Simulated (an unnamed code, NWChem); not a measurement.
# Worked example: vertical ionisation energy of C3H6O3 (1,3,5-trioxane)

The species is C3H6O3 (12 atoms), meant as a singlet with charge 0. As SMILES, `C1OCOCO1`. The shape is that of a PBE0-D4/def2-TZVP optimisation. The six-membered ring is boat-like, not the chair, which as a rule lies lower.

Both states at this one shape; open shells run unrestricted unless said. 1 Eh = 27.2114 eV.

| level | program | singlet C3H6O3 (Eh) | doublet [C3H6O3]+ (Eh) |
| --- | --- | --- | --- |
| HF/def2-SVP | unnamed code | -341.387811 | -341.040532 |
| TPSS/def2-SVP | NWChem | -343.354198 | -343.014663 |
| CAM-B3LYP/SBKJC-VDZ (core potential) | NWChem | -68.200433 | -67.827795 |
| wB97M-V/def2-SVP | unnamed code | -343.180130 | -342.810622 |

Problem. Work out the vertical ionisation energy at each level.

Solution. 
1. HF/def2-SVP: -341.040532 − (-341.387811) = 0.347279 Eh = 9.45 eV.
2. TPSS/def2-SVP: -343.014663 − (-343.354198) = 0.339535 Eh = 9.24 eV.
3. CAM-B3LYP/SBKJC-VDZ (core potential): -67.827795 − (-68.200433) = 0.372638 Eh = 10.14 eV.
4. wB97M-V/def2-SVP: -342.810622 − (-343.180130) = 0.369508 Eh = 10.05 eV.

No measured value is set beside it here; the levels span 9.24 to 10.14 eV.

Wall times with 12 atoms in the input: unnamed code (4 runs), 3.9 s to 2.2 min each. They ran on one thread of various AMD EPYC and Intel Xeon processors. The times give a sense of scale. The hosts were shared with other jobs. The unnamed code was a development build.
